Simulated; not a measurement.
**Structure relaxation of CdCu2**

Computed with an electronic-structure code, DFT PBE, scalar-relativistic, plane waves, PAW. Cutoff 420 eV, Γ-centred k mesh, Gaussian smearing, no spin polarisation in the final step.

CdCu2 was placed on the sites of a reported Th2Ag cell (I4/mcm, No. 140), with Cd in place of Ag, Cu in place of Th, at a guessed volume.

```yaml
crystal:
  lattice:
    - [-3.05790, 3.05790, 2.35415]
    - [3.05790, -3.05790, 2.35415]
    - [3.05790, 3.05790, -2.35415]
  atoms:
    - { symbol: Cd, position: [0.75000, 0.75000, 0.00000] }
    - { symbol: Cd, position: [0.25000, 0.25000, 0.00000] }
    - { symbol: Cu, position: [0.15850, 0.65850, 0.81700] }
    - { symbol: Cu, position: [0.65850, 0.84150, 0.50000] }
    - { symbol: Cu, position: [0.84150, 0.34150, 0.18300] }
    - { symbol: Cu, position: [0.34150, 0.15850, 0.50000] }
```

Cell and atoms relax at zero pressure; the relaxation can't lower the symmetry of the start. After a coarse first stage the cell is made exact in the group found at 0.06 Å.

Formation energies are uncorrected and refer to the elements' standard structures at the same level.

(1) What does it relax into?

(2) What are its volume, energy, density and gap?

Answers

(1) It keeps I4/mcm (No. 140), but not the shape of the type it started on. Conventional cell: a = 4.783 Å, c = 8.724 Å. Around Cd lie 8 Cu at 2.79 Å; Cu is coordinated by 5 Cu at 2.47–2.51 Å and 4 Cd at 2.79 Å.

```
Cd Cu
1.0
    -2.39143    2.39143    4.36191
     2.39143   -2.39143    4.36191
     2.39143    2.39143   -4.36191
Cd Cu
2 4
Direct
  0.75000 0.75000 0.00000
  0.25000 0.25000 0.00000
  0.18588 0.68588 0.87177
  0.68588 0.81412 0.50000
  0.81412 0.31412 0.12823
  0.31412 0.18588 0.50000
```

(2) The volume per atom is 16.63 Å³. The density is 7.97 g/cm³ and the energy over the elements is 0.14 eV/atom. The gap on the 10×10×10 mesh is 0 eV (a metal).

The final run used a 10×10×10 mesh on its 6-atom cell and 0.10 eV smearing. For metals, differences of a few meV/atom aren't resolved. A structure relaxed within its symmetry needn't be a true minimum.

Timing: 5 timed runs behind this needed 5 s to 3.4 min of wall time each (median 11 s), on one thread (processor not recorded). For example: PBE single point, 5 s; PBE cell relaxation (2 runs), 98 s to 3.4 min each. This isn't a like-for-like benchmark. The program was a development build.
